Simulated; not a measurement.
Isolated molecules relaxed with PBE0-D4/def2-TZVP; ΔE leaves out vibrations. CCSD(T)/CBS adds triple-zeta CCSD(T) − MP2 to the extrapolated MP2 energy (def2 sets, frozen cores). This one scheme is used for every species. Functionals use def2-TZVPP. B3LYP here is the variant with VWN-RPA as its local correlation; programs differ in this. One conformer a species, not always the lowest.

`FCOCS` + NH₃ → `NCOCF` + H₂S  (substitution at a C–S bond)

Is it downhill or uphill in electronic energy at CCSD(T)/CBS, and by how much? (An estimate is asked.)

The program gave: Downhill: ΔE = -0.05 eV.

What do these levels give: B3LYP-D4, ωB97X-V, ωB97M-V, HF/def2-TZVPP, MP2/CBS(def2), CCSD/CBS(def2)? (Best estimate.)

The calculation gave: B3LYP-D4 -0.08, ωB97X-V -0.10, ωB97M-V -0.08, HF/def2-TZVPP -0.17, MP2/CBS(def2) -0.01, CCSD/CBS(def2) -0.06 eV.

Largest T1 diagnostic among the species: 0.012.

In def2-TZVPP, CCSD(T) changes the Hartree–Fock value by +0.08 eV (the triples alone add +0.02 eV) and MP2 changes it by +0.12 eV.

Wall-clock times of runs on species here (3 to 11 atoms): PBE0-D4/def2-TZVPP single point (4 runs), 0.25 to 1.9 s each; CCSD(T)/def2-TZVPP single point (4 runs), 0.3 to 70 s each. They ran on 2 to 4 threads of various AMD EPYC and Intel Xeon processors (where recorded). Some hosts were shared, and the program was a development build.
